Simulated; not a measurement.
A nudged elastic band was laid between two geometries of C₂H₄NO (8 atoms, charge -1, multiplicity 1).

Computed with RKS B3LYP-D4/6-31G.

| Property | Result |
| --- | --- |
| movable images | 7 |
| climbing image | yes |
| spring | 5.0 eV/Å² |
| optimiser | quadratic models (default) |
| start path | IDPP |
| force threshold | 0.05 eV/Å |
| iteration limit | 60 |
| end points | relaxed |

Image 0:

```xyz
8
Properties=species:S:1:pos:R:3
C 0.255 0.952 -0.439
O 0.438 -0.440 -0.653
C -0.317 -1.335 0.554
N -0.947 -0.894 1.501
H -0.267 1.443 -1.288
H 1.217 1.487 -0.298
H -0.357 1.100 0.473
H -0.022 -2.313 0.149
```

Image 8:

```xyz
8
Properties=species:S:1:pos:R:3
C 0.530 0.885 0.316
O 0.729 -0.510 0.144
C -0.673 -1.250 -0.422
N -1.736 -0.704 -0.666
H -0.511 1.140 0.031
H 1.216 1.490 -0.314
H 0.687 1.208 1.366
H -0.243 -2.259 -0.455
```

(1) What changes between the two ends?

(2) What energy profile does the band end with?

(3) What is the geometry of the highest image?

(4) What are the harmonic wavenumbers there?

Answers

(1) No bond is made or broken. The dihedral H6–C1–O2–C3 goes from 119 to -120°. The two ends are copies of one structure, up to a mirror image or an exchange of like atoms.

(2) The forces met the threshold. The highest image is number 4 of 0 to 8, 0.076 eV above the ends, which have the same energy within 2 meV. A vibrational analysis at the climbing image gives one clearly imaginary mode, 151i cm⁻¹: a first-order saddle point. Limits of this set-up: no polarisation functions, an anion without diffuse functions, the dipole of an ion depends on the origin.

```tsv
image	path coordinate (Å)	energy (eV)	dihedral H6–C1–O2–C3 (°)
0	0.00	0.000	119
1	0.37	0.013	135
2	0.74	0.044	151
3	1.11	0.069	167
4	1.48	0.076	-179
5	1.83	0.066	-164
6	2.18	0.041	-150
7	2.53	0.013	-135
8	2.87	0.000	-120
```

(3) 
```xyz
8
Properties=species:S:1:pos:R:3:forces:R:3
C 0.472 0.955 -0.066 0.00 0.01 0.00
O 0.745 -0.431 -0.248 0.00 0.00 0.01
C -0.595 -1.337 0.076 0.01 0.02 -0.04
N -1.693 -0.922 0.420 0.00 0.00 0.01
H -0.361 1.313 -0.701 0.00 0.00 0.00
H 1.379 1.531 -0.316 -0.01 -0.01 0.00
H 0.173 1.201 0.970 0.00 0.00 0.00
H -0.120 -2.310 -0.136 0.00 -0.01 0.01
```

(4) 151i, 236, 237, 385, 686, 823, 1016, 1151, 1166, 1299, 1466, 1500, 1548, 1831, 2922, 2946, 2948, 2994 cm⁻¹.

Time of the run: 5.7 min on 1 thread of Arm Neoverse N1 (shared host), peak memory 0.1 GiB.
